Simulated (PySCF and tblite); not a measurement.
The numbers below are computed, except where a source is named.
C4H10O, numbered as in [CH3:1][CH2:2][CH2:3][CH2:4][OH:5].

Level: B3LYP-D3(BJ)/def2-TZVP (IEF-PCM, chloroform)//GFN2-xTB, thermal terms from GFN2-xTB, symmetry numbers and mirror pairs counted. Conformers within 3 kcal/mol (GFN2-xTB free energy) were kept, 10 at most. Run with PySCF (density fitting) and tblite.

Torsions listed: C1–C2–C3–C4, C2–C3–C4–O5, C3–C4–O5–H5. Of a mirror pair one member is shown.

```json
{"conformer": "1", "shape": "-68°, -177°, 56°", "symmetry": "C1 (pair)"}
{"conformer": "2", "shape": "180°, 180°, 180°", "symmetry": "Cs"}
{"conformer": "3", "shape": "-68°, -172°, -57°", "symmetry": "C1 (pair)"}
{"conformer": "4", "shape": "-178°, 66°, -179°", "symmetry": "C1 (pair)"}
{"conformer": "5", "shape": "-75°, -61°, -56°", "symmetry": "C1 (pair)"}
{"conformer": "6", "shape": "-176°, 61°, 55°", "symmetry": "C1 (pair)"}
{"conformer": "7", "shape": "69°, -72°, -54°", "symmetry": "C1 (pair)"}
{"conformer": "8", "shape": "180°, 178°, 57°", "symmetry": "C1 (pair)"}
{"conformer": "9", "shape": "66°, 67°, -58°", "symmetry": "C1 (pair)"}
{"conformer": "10", "shape": "-176°, -69°, 59°", "symmetry": "C1 (pair)"}
```

(1) Which of these conformers is the most populated at 298.15 K, and with what share?

(2) Give the DFT energies and free energies relative to the lowest, and all weights.

(3) How does its share change from 220 K to 380 K?

Answers

(1) Conformer 8, about 22 %. The lead over the next is within the error of the method.

(2) 
```json
{"conformer": "1", "shape": "-68°, -177°, 56°", "E(DFT) kcal/mol": "0.57", "G(298.15 K) kcal/mol": "0.69", "weight %": "6.9"}
{"conformer": "2", "shape": "180°, 180°, 180°", "E(DFT) kcal/mol": "0.18", "G(298.15 K) kcal/mol": "0.38", "weight %": "11.7"}
{"conformer": "3", "shape": "-68°, -172°, -57°", "E(DFT) kcal/mol": "0.75", "G(298.15 K) kcal/mol": "0.88", "weight %": "5.0"}
{"conformer": "4", "shape": "-178°, 66°, -179°", "E(DFT) kcal/mol": "0.38", "G(298.15 K) kcal/mol": "0.28", "weight %": "13.9"}
{"conformer": "5", "shape": "-75°, -61°, -56°", "E(DFT) kcal/mol": "0.64", "G(298.15 K) kcal/mol": "0.86", "weight %": "5.2"}
{"conformer": "6", "shape": "-176°, 61°, 55°", "E(DFT) kcal/mol": "0.17", "G(298.15 K) kcal/mol": "0.30", "weight %": "13.3"}
{"conformer": "7", "shape": "69°, -72°, -54°", "E(DFT) kcal/mol": "1.73", "G(298.15 K) kcal/mol": "2.14", "weight %": "0.6"}
{"conformer": "8", "shape": "180°, 178°, 57°", "E(DFT) kcal/mol": "0.00", "G(298.15 K) kcal/mol": "0.00", "weight %": "22.2"}
{"conformer": "9", "shape": "66°, 67°, -58°", "E(DFT) kcal/mol": "0.59", "G(298.15 K) kcal/mol": "0.79", "weight %": "5.9"}
{"conformer": "10", "shape": "-176°, -69°, 59°", "E(DFT) kcal/mol": "0.15", "G(298.15 K) kcal/mol": "0.23", "weight %": "15.2"}
```

(3) From 25 % to 20 %; the mixing entropy goes from 5.22 to 5.49 cal/(mol K).

Run time: the calculation behind this (15 atoms in its input) needed 6.3 min of wall time on one thread of Arm Neoverse V1. The host was shared with other jobs.
